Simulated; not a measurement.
Coupled-cluster diagnostics for the cluster C₅⁺.

Geometry of the doublet (PBE-D4/def2-SVP):

Cartesian coordinates in Å:
```
C -0.0007 -0.0014 -0.0001
C 2.1748 -1.2247 0.6780
C 1.0941 -0.6162 0.3414
C -1.0940 0.6165 -0.3412
C -2.1742 1.2258 -0.6781
```

Correlated methods freeze 5 core orbitals. In CCSD on the charge 1 quartet the largest single amplitude is 0.30, so its Hartree–Fock determinant may place the open shell otherwise than the density functionals do. The structure comes from a short search, and lower isomers may exist.

Geometry of the charge 1 quartet (PBE-D4/def2-SVP):

| atom | x (Å) | y (Å) | z (Å) |
| --- | --- | --- | --- |
| C1 | 0.0011 | -0.0006 | -0.0001 |
| C2 | -0.9904 | -2.1604 | 0.9822 |
| C3 | -0.5039 | -1.0991 | 0.4994 |
| C4 | 0.5035 | 1.0992 | -0.4995 |
| C5 | 0.9897 | 2.1608 | -0.9820 |

Question: Estimate the CCSD(T) correlation energy, the shares of MP2 and (T), T1 and the reference's ⟨S²⟩ for: charge 1, doublet, own geometry in def2-TZVPP; charge 1, quartet, own geometry in def2-TZVPP; and the rough time on 4 threads of Arm Neoverse V2 on a shared host.

Answer: 
| state | basis | correlation (eV) | MP2 share (%) | (T) share (%) | T1 | ⟨S²⟩ (pure) | wall time | remarks |
| --- | --- | --- | --- | --- | --- | --- | --- | --- |
| charge 1, doublet, own geometry | def2-TZVPP | -17.824 | 82.4 | 6.8 | 0.076 | 2.42 (0.75) | 48 s | flagged by the program, large T1 (0.076), spin-contaminated (⟨S²⟩ 2.42) |
| charge 1, quartet, own geometry | def2-TZVPP | -17.408 | 82.0 | 6.5 | 0.076 | 4.84 (3.75) | 48 s | large T1 (0.076), spin-contaminated (⟨S²⟩ 4.84) |
Customary marks for T1 are 0.02 (closed shells), 0.045 (open shells) and about 0.05 (3d metals). T1 exceeds 0.02 in 2 of 2 rows and 0.045 in 2; the higher it lies, the less the single-reference result can be trusted.
